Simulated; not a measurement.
A run for the program: R-CCSD(T)/aug-cc-pVDZ on CH2O (SMILES C=O) with ghost functions, monomers drawn apart or pushed together.

Input:
```yaml
crystal:
  periodic: [false, false, false]
  atoms:
    - {symbol: C, position_ang: [0.35369503, 0.06697859, -0.32921508]}
    - {symbol: O, position_ang: [1.08376514, -0.66806895, 0.27787216]}
    - {symbol: H, position_ang: [0.20414094, -0.03381530, -1.42102299]}
    - {symbol: H, position_ang: [-0.20388032, 0.87851390, 0.17369570]}
basis:
  gaussian:
    orbitals: aug-cc-pVDZ
    ghost_atoms:
      - {symbol: Se, position_ang: [0.87311156, 0.82914564, 3.66760265]}
      - {symbol: H, position_ang: [0.43281423, -0.57044302, 3.64834667]}
      - {symbol: H, position_ang: [0.22675961, 1.06459544, 4.96946421]}
magnetization: {spin_polarized: false}
correlation: {method: ccsd_t, electrons: outside_noble_gas}
scf: {lower_state_search: off}
```

Problem. What total energy does the run end on?

Solution. -114.2446 hartree (reference determinant -113.8856, T1 diagnostic 0.016).

Problem. How many basis functions does it have, and what does it roughly cost on one machine?

Solution. 118 functions; very roughly 9 core-seconds.
